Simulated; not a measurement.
C3H6ClFO (`FCOCCCl`). Charge 0, multiplicity 1.

```xyz
12

F    -0.0104    2.2024    1.3791
C     0.6293    0.9787    1.4528
O     0.7295    0.4000    0.2223
C    -0.4952   -0.0455   -0.3195
C    -0.2155   -0.9953   -1.4483
Cl    0.4867   -2.5279   -0.8759
H     1.6426    1.1520    1.8176
H     0.0430    0.3645    2.1493
H    -1.0974   -0.5375    0.4551
H    -1.0668    0.8055   -0.7104
H     0.4938   -0.5588   -2.1506
H    -1.1397   -1.2381   -1.9713
```

Question: What are the harmonic wavenumbers in cm⁻¹ at PBE0-D4/def2-TZVP (finite differences of forces, unscaled)? (An estimate is asked.)

Answer: the program gave: 35, 91, 148, 258, 357, 446, 618, 702, 840, 977, 1026, 1044, 1094, 1170, 1226, 1235, 1277, 1306, 1331, 1415, 1444, 1463, 1491, 1519, 3018, 3023, 3063, 3104, 3132, 3165.

Question: Is this a minimum?

Answer: Yes, all 30 modes are real.

Question: Give the ideal-gas thermochemistry at 298.15 K and 1 bar (rigid rotor, harmonic oscillator; point group C1, symmetry number 1).

Answer: Zero-point energy 245.4 kJ/mol; H(298) − E = 265.6 kJ/mol; entropy 355.2 J/(mol·K), of which translation 167.8, rotation 116.3, vibration 71.1; G(298) − E = 159.7 kJ/mol. Modes under 100 cm⁻¹ are hindered rotations or soft bends, so the harmonic entropy is rough.

Wall times of runs on this molecule (12 atoms): PBE0-D4/def2-TZVP relaxation, 26 s; PBE0-D4/def2-TZVP vibrational analysis, 1.7 min. They ran on 4 threads of AMD EPYC 9R45. The hosts were shared, so the times are rough. The program was a development build.
